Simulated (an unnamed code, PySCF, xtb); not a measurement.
Donors bound to Ga(F)3. All species are isolated molecules in the gas phase. One relaxed conformer stands for each flexible species; it need not be the lowest. Strings in code marks are SMILES.

Quantity: electronic binding energy of the ligand (relaxed singlet parts, no counterpoise or zero-point term), in kcal/mol.

Level 1: frozen-core CCSD(T)/cc-pVTZ // PBE-D3(BJ)/def2-SVP (unnamed code)
Level 2: PBE-D3(BJ)/def2-TZVP // PBE-D3(BJ)/def2-SVP (PySCF)
Level 3: HF/cc-pVTZ // PBE-D3(BJ)/def2-SVP (unnamed code)
Level 4: GFN2-xTB (xtb)

```
species                     level 1  level 2  level 3  level 4
--------------------------  -------  -------  -------  -------
CH3CN: [Ga(F)3(CH3CN)]         29.8     26.0     28.5     37.8
H2O: [Ga(F)3(H2O)]             29.2     25.8     26.3     33.5
CH3OH: [Ga(F)3(CH3OH)]         32.5     27.8     28.9     34.9
O(CH3)2: [Ga(F)3(O(CH3)2)]     34.8     28.6     30.6     35.6
NH3: [Ga(F)3(NH3)]             41.7     37.8     39.6     41.5
```
